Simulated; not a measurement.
Born–Oppenheimer molecular dynamics of CH6Al (8 atoms, charge 0, multiplicity 2). It starts at the highest image of a converged band. Of that band: A vibrational analysis at the climbing image gives one clearly imaginary mode, 373i cm⁻¹, and a faint second one (23i cm⁻¹) that may be numerical noise or a soft torsion: probably a first-order saddle point.

Level of theory: UKS PBE0/def2-SVP.

```
ensemble                      : NVE (velocity Verlet)
time step                     : 0.5 fs
steps asked                   : 200
starting velocities drawn for : 300 K
seed                          : 6254
```

Frames 0.5 fs apart, positions in Å, forces in eV/Å.

Velocities at 10 fs (Å/ps):

```
Al 0.94 0.44 0.94
H 1.29 -12.66 -8.44
C 1.52 -0.52 -3.04
H -1.45 14.42 25.08
H -16.04 -2.79 12.90
H -12.59 -8.71 -11.62
H -1.08 4.32 0.33
H -13.55 -0.20 -7.28
```

```xyz
8
Properties=species:S:1:pos:R:3:forces:R:3 time_fs=10 energy_less_start_eV=0.112 T=156
Al 0.010 0.029 -0.043 -0.25 -0.79 0.54
H 0.034 -0.246 1.575 -0.14 0.30 -0.09
C 1.684 0.005 -0.983 0.89 0.28 -1.32
H 2.109 -1.015 -1.189 -0.30 0.46 0.46
H 1.507 0.399 -2.016 0.08 -0.05 0.40
H 2.504 0.634 -0.564 -0.33 -0.37 0.00
H -1.388 -0.044 -0.809 0.03 0.21 0.01
H -0.149 0.002 3.126 0.01 -0.03 0.01
8
Properties=species:S:1:pos:R:3:forces:R:3 time_fs=10.5 energy_less_start_eV=0.098 T=173
Al 0.010 0.029 -0.042 -0.24 -0.79 0.50
H 0.034 -0.252 1.571 -0.14 0.29 -0.06
C 1.684 0.005 -0.984 0.56 0.33 -1.13
H 2.108 -1.007 -1.176 -0.20 0.17 0.35
H 1.499 0.398 -2.009 0.08 -0.01 0.20
H 2.498 0.629 -0.570 -0.11 -0.17 0.11
H -1.388 -0.042 -0.809 0.04 0.21 0.01
H -0.156 0.002 3.122 0.01 -0.03 0.02
8
Properties=species:S:1:pos:R:3:forces:R:3 time_fs=11 energy_less_start_eV=0.093 T=180
Al 0.011 0.029 -0.042 -0.23 -0.79 0.45
H 0.034 -0.257 1.566 -0.14 0.28 -0.02
C 1.685 0.004 -0.986 0.20 0.39 -0.92
H 2.106 -0.999 -1.162 -0.09 -0.15 0.24
H 1.491 0.397 -2.002 0.08 0.03 -0.03
H 2.491 0.624 -0.575 0.12 0.05 0.23
H -1.389 -0.039 -0.809 0.05 0.21 0.02
H -0.163 0.001 3.119 0.01 -0.03 0.02
8
Properties=species:S:1:pos:R:3:forces:R:3 time_fs=11.5 energy_less_start_eV=0.098 T=175
Al 0.011 0.029 -0.041 -0.21 -0.78 0.41
H 0.034 -0.262 1.562 -0.14 0.28 0.02
C 1.686 0.004 -0.988 -0.17 0.46 -0.69
H 2.104 -0.991 -1.147 0.03 -0.48 0.13
H 1.484 0.395 -1.995 0.08 0.07 -0.27
H 2.484 0.619 -0.580 0.35 0.26 0.36
H -1.389 -0.036 -0.809 0.05 0.21 0.02
H -0.170 0.001 3.115 0.01 -0.03 0.03
8
Properties=species:S:1:pos:R:3:forces:R:3 time_fs=12 energy_less_start_eV=0.109 T=160
Al 0.011 0.029 -0.040 -0.20 -0.77 0.36
H 0.034 -0.266 1.557 -0.14 0.26 0.06
C 1.687 0.004 -0.991 -0.51 0.52 -0.47
H 2.103 -0.984 -1.133 0.14 -0.78 0.03
H 1.476 0.394 -1.988 0.07 0.12 -0.50
H 2.478 0.614 -0.584 0.56 0.47 0.47
H -1.389 -0.032 -0.809 0.06 0.21 0.03
H -0.176 0.001 3.112 0.01 -0.03 0.03
8
Properties=species:S:1:pos:R:3:forces:R:3 time_fs=12.5 energy_less_start_eV=0.124 T=141
Al 0.012 0.029 -0.040 -0.18 -0.76 0.31
H 0.033 -0.269 1.553 -0.14 0.25 0.10
C 1.688 0.005 -0.993 -0.77 0.58 -0.27
H 2.101 -0.980 -1.118 0.23 -1.03 -0.05
H 1.469 0.393 -1.982 0.07 0.14 -0.70
H 2.474 0.611 -0.587 0.72 0.63 0.55
H -1.389 -0.027 -0.808 0.06 0.21 0.03
H -0.183 0.000 3.108 0.01 -0.03 0.04
8
Properties=species:S:1:pos:R:3:forces:R:3 time_fs=13 energy_less_start_eV=0.136 T=126
Al 0.012 0.029 -0.039 -0.17 -0.74 0.26
H 0.032 -0.272 1.549 -0.14 0.24 0.14
C 1.689 0.005 -0.995 -0.94 0.61 -0.08
H 2.100 -0.977 -1.103 0.28 -1.18 -0.12
H 1.462 0.392 -1.979 0.08 0.16 -0.85
H 2.471 0.609 -0.589 0.81 0.73 0.59
H -1.389 -0.022 -0.808 0.06 0.21 0.03
H -0.190 0.000 3.105 0.01 -0.02 0.04
8
Properties=species:S:1:pos:R:3:forces:R:3 time_fs=13.5 energy_less_start_eV=0.141 T=121
Al 0.013 0.029 -0.038 -0.15 -0.72 0.21
H 0.030 -0.274 1.545 -0.13 0.22 0.18
C 1.690 0.005 -0.998 -0.99 0.62 0.07
H 2.100 -0.978 -1.088 0.28 -1.22 -0.18
H 1.455 0.392 -1.977 0.10 0.14 -0.94
H 2.470 0.609 -0.589 0.82 0.76 0.58
H -1.389 -0.017 -0.807 0.06 0.21 0.03
H -0.196 -0.001 3.102 0.01 -0.02 0.05
8
Properties=species:S:1:pos:R:3:forces:R:3 time_fs=14 energy_less_start_eV=0.136 T=126
Al 0.013 0.029 -0.038 -0.14 -0.69 0.16
H 0.028 -0.275 1.542 -0.13 0.21 0.22
C 1.690 0.006 -1.000 -0.91 0.59 0.19
H 2.101 -0.981 -1.074 0.24 -1.12 -0.21
H 1.449 0.392 -1.977 0.14 0.11 -0.96
H 2.471 0.611 -0.588 0.73 0.72 0.52
H -1.389 -0.011 -0.807 0.06 0.21 0.02
H -0.203 -0.001 3.099 0.01 -0.02 0.05
8
Properties=species:S:1:pos:R:3:forces:R:3 time_fs=14.5 energy_less_start_eV=0.126 T=139
Al 0.013 0.028 -0.037 -0.13 -0.66 0.12
H 0.026 -0.277 1.539 -0.12 0.20 0.26
C 1.690 0.006 -1.002 -0.74 0.54 0.28
H 2.102 -0.987 -1.061 0.16 -0.92 -0.25
H 1.442 0.393 -1.980 0.19 0.05 -0.91
H 2.474 0.614 -0.586 0.58 0.62 0.42
H -1.388 -0.004 -0.806 0.06 0.20 0.02
H -0.209 -0.002 3.096 0.01 -0.02 0.06
8
Properties=species:S:1:pos:R:3:forces:R:3 time_fs=15 energy_less_start_eV=0.113 T=155
Al 0.013 0.028 -0.036 -0.12 -0.63 0.08
H 0.024 -0.277 1.537 -0.12 0.18 0.29
C 1.690 0.007 -1.004 -0.49 0.48 0.33
H 2.103 -0.996 -1.048 0.05 -0.63 -0.27
H 1.437 0.393 -1.985 0.26 -0.03 -0.79
H 2.479 0.619 -0.583 0.37 0.46 0.28
H -1.387 0.003 -0.805 0.05 0.20 0.02
H -0.216 -0.003 3.093 0.01 -0.02 0.06
8
Properties=species:S:1:pos:R:3:forces:R:3 time_fs=15.5 energy_less_start_eV=0.103 T=167
Al 0.014 0.028 -0.035 -0.12 -0.60 0.05
H 0.021 -0.277 1.535 -0.11 0.17 0.31
C 1.690 0.008 -1.007 -0.22 0.40 0.36
H 2.105 -1.005 -1.036 -0.07 -0.30 -0.30
H 1.431 0.393 -1.992 0.33 -0.13 -0.62
H 2.484 0.625 -0.579 0.13 0.28 0.13
H -1.387 0.010 -0.805 0.04 0.19 0.02
H -0.222 -0.004 3.090 0.00 -0.02 0.06
```

Of the whole run (100 fs, mean temperature of the second half 761 K): The conserved energy stayed within 3.1 meV per atom of its start (net change -0.33 meV per atom), so there is no drift, though single steps change it by up to 33 meV in the whole system, a sign of fast motions only just resolved. The kinetic energy rose, since the run started high on the potential surface and went downhill. It ends in pieces (CH4Al + H + H), so much of that is their flight and rotation, not heat. A run of 0.1 ps of so small a system gives no equilibrium averages.

Run time: 7.5 min on 1 thread of Arm Neoverse V1, with other jobs on the host, peak memory 0.12 GiB.
